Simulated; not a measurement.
A nudged elastic band was laid between two geometries of C$_{4}$H$_{12}$N$_{2}$ (18 atoms, charge 0, multiplicity 1).

Level of theory: RKS PBE-D4/6-31G*.

```yaml
movable_images: 5
climbing_image: yes
spring: 5.0 eV/Å²
optimiser: quadratic models (default)
start_path: IDPP
force_threshold: 0.03 eV/Å
iteration_limit: 60
end_points: relaxed
```

First end point:

```xyz
18
Properties=species:S:1:pos:R:3
C -0.425 -0.822 -1.900
C 0.712 -0.066 -1.186
N 0.570 0.136 0.257
C 0.619 -1.097 1.036
C -0.551 0.989 0.622
N -0.354 1.474 1.988
H -0.563 -1.836 -1.489
H -0.200 -0.925 -2.976
H -1.386 -0.286 -1.810
H 1.666 -0.604 -1.347
H 0.831 0.932 -1.650
H -0.215 -1.806 0.818
H 0.565 -0.831 2.103
H 1.573 -1.617 0.842
H -0.606 1.787 -0.155
H -1.535 0.460 0.610
H 0.442 2.124 1.996
H -1.181 1.999 2.292
```

Last end point:

```xyz
18
Properties=species:S:1:pos:R:3
C -0.538 -0.606 -1.951
C 0.593 0.161 -1.241
N 0.578 0.159 0.223
C 0.814 -1.154 0.816
C -0.572 0.839 0.800
N -0.282 1.164 2.196
H -1.529 -0.188 -1.704
H -0.543 -1.674 -1.675
H -0.414 -0.546 -3.047
H 1.569 -0.251 -1.558
H 0.576 1.218 -1.571
H 0.030 -1.909 0.572
H 0.842 -1.036 1.910
H 1.787 -1.545 0.470
H -0.779 1.718 0.146
H -1.500 0.216 0.803
H 0.448 1.886 2.221
H -1.118 1.559 2.641
```

(1) Which bonds break or form, and what moves?

(2) What energy profile does the band end with?

(3) What is the geometry of the highest image?

(4) What are the harmonic wavenumbers there?

Answers

(1) No bond is made or broken. The dihedral H7–C1–C2–N3 goes from -59 to 61°. The two ends are copies of one structure, up to a mirror image or an exchange of like atoms.

(2) It converged. The highest image is number 3 of 0 to 6, 0.115 eV above the ends, which have the same energy within 2 meV. A vibrational analysis at the climbing image gives one clearly imaginary mode, 217i cm⁻¹: a first-order saddle point.

```csv
image,path coordinate (Å),energy (eV),dihedral H7–C1–C2–N3 (°)
0,0.00,0.000,-59
1,0.61,0.024,-42
2,1.22,0.084,-21
3,1.83,0.115,1
4,2.46,0.082,23
5,3.08,0.023,44
6,3.71,0.000,61
```

(3) 
```xyz
18
Properties=species:S:1:pos:R:3:forces:R:3
C -0.528 -0.665 -1.939 0.01 0.01 0.01
C 0.604 0.147 -1.242 -0.01 -0.01 0.00
N 0.589 0.179 0.221 0.00 0.00 0.00
C 0.815 -1.125 0.834 0.00 0.00 0.00
C -0.569 0.868 0.774 0.00 0.00 0.01
N -0.304 1.195 2.175 0.00 0.00 0.00
H -1.215 -1.109 -1.197 0.00 0.00 0.00
H -0.131 -1.495 -2.546 0.00 0.00 0.00
H -1.136 -0.029 -2.603 0.00 0.00 0.00
H 1.590 -0.254 -1.541 0.00 0.00 0.00
H 0.576 1.196 -1.589 0.00 0.00 0.00
H 0.040 -1.885 0.574 0.00 0.00 0.00
H 0.814 -0.999 1.927 0.00 0.00 0.00
H 1.798 -1.516 0.515 0.00 0.00 0.00
H -0.757 1.746 0.114 0.00 0.00 0.00
H -1.502 0.251 0.761 0.00 0.00 0.00
H 0.427 1.914 2.212 0.00 0.00 0.00
H -1.147 1.593 2.602 0.00 0.00 0.00
```

(4) 216i, 128, 140, 229, 247, 281, 333, 389, 426, 567, 780, 817, 851, 927, 986, 1009, 1053, 1080, 1095, 1120, 1186, 1192, 1254, 1320, 1344, 1353, 1393, 1395, 1430, 1455, 1469, 1477, 1487, 1494, 1497, 1627, 2837, 2871, 2879, 2971, 2991, 3013, 3015, 3060, 3069, 3086, 3387, 3487 cm⁻¹.

Time of the run: 2.7 min on 2 threads of Arm Neoverse N1 (shared host), peak memory 0.17 GiB.
